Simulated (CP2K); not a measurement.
**GFN2-xTB run of C6H12 (SMILES C=C(C)C(C)C)**

What is the energy difference between two shapes of C6H12 at GFN2-xTB? 

Program for the calculation: CP2K 2026.2.

1 further run of the same task is left out (it didn't finish).

## 1. The molecule

The species is C6H12 (18 atoms), meant as a singlet with charge 0. As SMILES, `C=C(C)C(C)C`. Geometry: relaxed at GFN2-xTB. This is one conformer, not always the lowest.

Some bond lengths: C1–C2 1.324 Å, C2–C3 1.499 Å, C2–C4 1.512 Å, C4–C5 1.530 Å, C4–C6 1.531 Å, C1–H7 1.077 Å, C1–H8 1.077 Å, C3–H9 1.089 Å, C3–H10 1.089 Å, C3–H11 1.086 Å, C4–H12 1.096 Å, C5–H13 1.088 Å, C5–H14 1.088 Å, C5–H15 1.088 Å, C6–H16 1.087 Å, C6–H17 1.087 Å. Some angles: C1–C2–C3 121.4°, C1–C2–C4 121.0°, C3–C2–C4 117.6°, C2–C4–C5 111.4°, C2–C4–C6 111.5°, C5–C4–C6 110.4°, C2–C1–H7 122.0°, C2–C1–H8 122.0°, C2–C3–H9 110.6°, C2–C3–H10 110.6°.

## 2. Energy and forces at GFN2-xTB

Contents of molecule.pdb:

```
HETATM    1 C    MOL A   1      -0.851  -1.758   0.907  1.00  0.00           C
HETATM    2 C    MOL A   1      -0.094  -0.734   0.544  1.00  0.00           C
HETATM    3 C    MOL A   1       1.247  -0.494   1.169  1.00  0.00           C
HETATM    4 C    MOL A   1      -0.554   0.235  -0.521  1.00  0.00           C
HETATM    5 C    MOL A   1       0.373   0.209  -1.738  1.00  0.00           C
HETATM    6 C    MOL A   1      -0.672   1.659   0.028  1.00  0.00           C
HETATM    7 H    MOL A   1      -1.816  -1.940   0.465  1.00  0.00           H
HETATM    8 H    MOL A   1      -0.539  -2.459   1.663  1.00  0.00           H
HETATM    9 H    MOL A   1       1.276   0.481   1.653  1.00  0.00           H
HETATM   10 H    MOL A   1       2.031  -0.518   0.414  1.00  0.00           H
HETATM   11 H    MOL A   1       1.462  -1.255   1.914  1.00  0.00           H
HETATM   12 H    MOL A   1      -1.550  -0.084  -0.848  1.00  0.00           H
HETATM   13 H    MOL A   1      -0.043   0.819  -2.537  1.00  0.00           H
HETATM   14 H    MOL A   1       0.489  -0.808  -2.106  1.00  0.00           H
HETATM   15 H    MOL A   1       1.355   0.604  -1.488  1.00  0.00           H
HETATM   16 H    MOL A   1      -1.292   1.672   0.921  1.00  0.00           H
HETATM   17 H    MOL A   1       0.306   2.063   0.276  1.00  0.00           H
HETATM   18 H    MOL A   1      -1.127   2.308  -0.717  1.00  0.00           H
END
```

Contents of molecule.inp:

```
&GLOBAL
  PROJECT molecule
  RUN_TYPE ENERGY_FORCE
  PRINT_LEVEL MEDIUM
&END GLOBAL

&FORCE_EVAL
  METHOD QUICKSTEP
  &DFT
    &QS
      METHOD XTB
      EPS_DEFAULT 1.0E-10
      &XTB
        GFN_TYPE TBLITE
        &TBLITE
          METHOD GFN2
        &END TBLITE
        CHECK_ATOMIC_CHARGES F
      &END XTB
    &END QS
    &POISSON
      PERIODIC NONE
      POISSON_SOLVER ANALYTIC
    &END POISSON
    &SCF
      SCF_GUESS ATOMIC
      EPS_SCF 1.0E-06
      MAX_SCF 150
      ADDED_MOS 4
      &DIAGONALIZATION
        ALGORITHM STANDARD
      &END DIAGONALIZATION
      &MIXING
        METHOD DIRECT_P_MIXING
        ALPHA 0.4
      &END MIXING
    &END SCF
    &PRINT
      &MOMENTS
        PERIODIC F
        REFERENCE COM
        MAX_MOMENT 1
      &END MOMENTS
      &MO ON
        ENERGIES T
        OCCUPATION_NUMBERS T
        NDIGITS 6
        &EACH
          QS_SCF 0
        &END EACH
        ADD_LAST NUMERIC
      &END MO
      &HIRSHFELD OFF
      &END HIRSHFELD
    &END PRINT
  &END DFT
  &SUBSYS
    &CELL
      ABC 15.8 16.8 16.5
      PERIODIC NONE
    &END CELL
    &TOPOLOGY
      COORD_FILE_NAME molecule.pdb
      COORD_FILE_FORMAT PDB
      CONN_FILE_FORMAT OFF
      &CENTER_COORDINATES
      &END CENTER_COORDINATES
    &END TOPOLOGY
  &END SUBSYS
  &PRINT
    &FORCES ON
    &END FORCES
  &END PRINT
&END FORCE_EVAL
```

On the command line:

```bash
$ OMP_NUM_THREADS=1 cp2k.psmp molecule.inp > molecule.out
```

Output:

```text
CP2K| version string:                                       CP2K version 2026.2
[...]
 GLOBAL| Method name                                                        CP2K
[...]
 GLOBAL| Run type                                                   ENERGY_FORCE
[...]
                             - Atoms:                                         18
[...]
                             - Spherical basis functions:                     36
[...]
 Number of electrons:                                                         36
[...]
  *** SCF run converged in    12 steps ***
[...]
  Fermi energy:                                                -0.22284722630227
[...]
 TB_DIPOLE| Moment [Debye]          0.39982461       0.46692138      -0.13432673
 TB_DIPOLE| Derivative [a.u.]       0.00000000       0.00000000       0.00000000
[...]
 ENERGY| Total FORCE_EVAL ( QS ) energy [hartree]            -18.941976737981491
 FORCES| Atomic forces [hartree/bohr]
 FORCES|   Atom     x               y               z               |f|
 FORCES|      1  3.75739917E-04  6.22043341E-04 -1.69292931E-04   7.46175917E-04
 FORCES|      2 -3.24575999E-04 -4.54040515E-04  1.86565387E-04   5.88480256E-04
 FORCES|      3 -1.63000744E-04  3.94912453E-04 -3.06242131E-04   5.25651340E-04
 FORCES|      4 -1.41486341E-04 -2.66255978E-05  4.17572496E-04   4.41694574E-04
 FORCES|      5  2.77452577E-04  1.77166039E-04 -1.82860946E-04   3.76571193E-04
 FORCES|      6  3.64331687E-05 -2.20355893E-04 -4.22903897E-04   4.78259136E-04
 FORCES|      7 -2.29618534E-04 -4.85348579E-05 -1.24920263E-04   2.65867214E-04
 FORCES|      8  8.62987479E-05 -8.42819806E-05  1.00895732E-04   1.57260532E-04
 FORCES|      9  4.35349054E-05 -1.94332823E-04 -3.69123511E-05   2.02541492E-04
 FORCES|     10  7.60669447E-05  1.06791534E-05  1.18038233E-04   1.40830568E-04
 FORCES|     11  7.71054541E-05 -1.96856185E-04  1.55957585E-04   2.62717295E-04
 FORCES|     12  5.17083934E-05  9.49988411E-06 -4.23489612E-05   6.75088162E-05
 FORCES|     13 -6.50844065E-05  2.60466663E-05 -7.27146805E-06   7.04789546E-05
[...]
```

Run time: 0.24 s. Hardware: 1 thread of Arm Neoverse V2, shared host.

## 3. The distorted shape

Contents of molecule.pdb:

```
HETATM    1 C    MOL A   1      -0.825  -1.743   0.918  1.00  0.00           C
HETATM    2 C    MOL A   1      -0.104  -0.708   0.563  1.00  0.00           C
HETATM    3 C    MOL A   1       1.259  -0.463   1.135  1.00  0.00           C
HETATM    4 C    MOL A   1      -0.544   0.222  -0.540  1.00  0.00           C
HETATM    5 C    MOL A   1       0.363   0.193  -1.721  1.00  0.00           C
HETATM    6 C    MOL A   1      -0.698   1.641   0.045  1.00  0.00           C
HETATM    7 H    MOL A   1      -1.816  -1.972   0.454  1.00  0.00           H
HETATM    8 H    MOL A   1      -0.502  -2.465   1.661  1.00  0.00           H
HETATM    9 H    MOL A   1       1.334   0.457   1.648  1.00  0.00           H
HETATM   10 H    MOL A   1       2.050  -0.552   0.409  1.00  0.00           H
HETATM   11 H    MOL A   1       1.455  -1.292   1.894  1.00  0.00           H
HETATM   12 H    MOL A   1      -1.573  -0.089  -0.840  1.00  0.00           H
HETATM   13 H    MOL A   1      -0.080   0.822  -2.520  1.00  0.00           H
HETATM   14 H    MOL A   1       0.486  -0.845  -2.093  1.00  0.00           H
HETATM   15 H    MOL A   1       1.345   0.616  -1.511  1.00  0.00           H
HETATM   16 H    MOL A   1      -1.266   1.693   0.937  1.00  0.00           H
HETATM   17 H    MOL A   1       0.289   2.057   0.290  1.00  0.00           H
HETATM   18 H    MOL A   1      -1.124   2.282  -0.730  1.00  0.00           H
END
```

Contents of gas.inp:

```
&FORCE_EVAL
  METHOD QS
  &DFT
    &QS
      METHOD XTB
      EPS_DEFAULT 1.0E-10
      &XTB
        GFN_TYPE TBLITE
        &TBLITE
          METHOD GFN2
        &END TBLITE
        CHECK_ATOMIC_CHARGES F
      &END XTB
    &END QS
    &POISSON
      PERIODIC NONE
      POISSON_SOLVER ANALYTIC
    &END POISSON
    &SCF
      SCF_GUESS ATOMIC
      EPS_SCF 1.0E-06
      MAX_SCF 150
      ADDED_MOS 4
      &DIAGONALIZATION
        ALGORITHM STANDARD
      &END DIAGONALIZATION
      &MIXING
        METHOD DIRECT_P_MIXING
        ALPHA 0.4
      &END MIXING
    &END SCF
    &PRINT
      &MOMENTS
        PERIODIC F
        REFERENCE COM
        MAX_MOMENT 1
      &END MOMENTS
      &MO ON
        ENERGIES T
        OCCUPATION_NUMBERS T
        NDIGITS 6
        &EACH
          QS_SCF 0
        &END EACH
        ADD_LAST NUMERIC
      &END MO
      &HIRSHFELD OFF
      &END HIRSHFELD
    &END PRINT
  &END DFT
  &SUBSYS
    &CELL
      ABC 15.9 16.7 16.4
      PERIODIC NONE
    &END CELL
    &TOPOLOGY
      COORD_FILE_NAME molecule.pdb
      COORD_FILE_FORMAT PDB
      CONN_FILE_FORMAT OFF
      &CENTER_COORDINATES
      &END CENTER_COORDINATES
    &END TOPOLOGY
  &END SUBSYS
  &PRINT
    &FORCES ON
    &END FORCES
  &END PRINT
&END FORCE_EVAL

&GLOBAL
  PROJECT gas
  RUN_TYPE ENERGY_FORCE
  PRINT_LEVEL MEDIUM
&END GLOBAL
```

On the command line:

```bash
$ OMP_NUM_THREADS=1 cp2k.psmp -i gas.inp > gas.out 2>&1
```

Output:

```text
CP2K| version string:                                       CP2K version 2026.2
[...]
 GLOBAL| Method name                                                        CP2K
[...]
 GLOBAL| Run type                                                   ENERGY_FORCE
[...]
                             - Atoms:                                         18
[...]
                             - Spherical basis functions:                     36
[...]
 Number of electrons:                                                         36
[...]
  *** SCF run converged in    11 steps ***
[...]
  Fermi energy:                                                -0.21973907167261
[...]
 TB_DIPOLE| Moment [Debye]          0.44202298       0.49097500      -0.19606836
 TB_DIPOLE| Derivative [a.u.]       0.00000000       0.00000000       0.00000000
[...]
 ENERGY| Total FORCE_EVAL ( QS ) energy [hartree]            -18.934020642454072
 FORCES| Atomic forces [hartree/bohr]
 FORCES|   Atom     x               y               z               |f|
 FORCES|      1 -2.58684822E-02 -2.08410231E-02 -2.22808303E-03   3.32940080E-02
 FORCES|      2  1.36236194E-02  5.41296030E-03 -1.26932249E-02   1.93912636E-02
 FORCES|      3 -3.60589201E-04 -4.40293221E-02  2.09907676E-02   4.87783102E-02
 FORCES|      4 -2.88102497E-02  4.50521107E-03  2.71457999E-02   3.98399532E-02
 FORCES|      5  5.66598852E-03  4.13345823E-04 -2.62789539E-02   2.68860131E-02
 FORCES|      6  2.37948885E-02  6.29366293E-03 -2.26487328E-02   3.34480494E-02
 FORCES|      7  1.93777855E-02  6.36886734E-03  9.49682654E-03   2.25000168E-02
 FORCES|      8 -1.48836265E-03  4.67174309E-03 -1.83213396E-03   5.23422599E-03
 FORCES|      9  6.76590957E-04  1.88744695E-02  7.49298532E-03   2.03186664E-02
 FORCES|     10  1.43758559E-03  2.61362454E-03 -7.45486805E-03   8.02949209E-03
 FORCES|     11 -2.70552381E-03  1.96866843E-02 -1.44345869E-02   2.45609995E-02
 FORCES|     12  1.07232613E-02  6.00489226E-04 -2.87746818E-04   1.07439154E-02
 FORCES|     13  5.12064760E-03 -9.20070866E-03  4.81108076E-03   1.15767254E-02
[...]
```

It took 0.24 s on 1 thread of Arm Neoverse V2, shared host.

## 4. Summary of results

Level: GFN2-xTB.

```
                                                  quantity         value
                                 first shape: total energy  -18.94198 Eh
    first shape: dipole moment (from atomic charges alone)        0.63 D
                                  first shape: HOMO energy     -10.47 eV
                                  first shape: LUMO energy      -5.19 eV
                                first shape: HOMO–LUMO gap       5.28 eV
                     first shape: largest force on an atom    0.038 eV/Å
                             distorted shape: total energy  -18.93402 Eh
distorted shape: dipole moment (from atomic charges alone)        0.69 D
                              distorted shape: HOMO energy     -10.53 eV
                              distorted shape: LUMO energy      -5.10 eV
                            distorted shape: HOMO–LUMO gap       5.43 eV
                 distorted shape: largest force on an atom    2.508 eV/Å
                    energy change with the atoms displaced      0.216 eV
```

In words: With the atoms displaced the energy rises by 0.22 eV (20.9 kJ/mol). The dipole (first shape) comes from point charges on the atoms alone, without atomic dipoles, so it is partial. The dipole (distorted shape) comes from point charges on the atoms alone, without atomic dipoles, so it is partial.
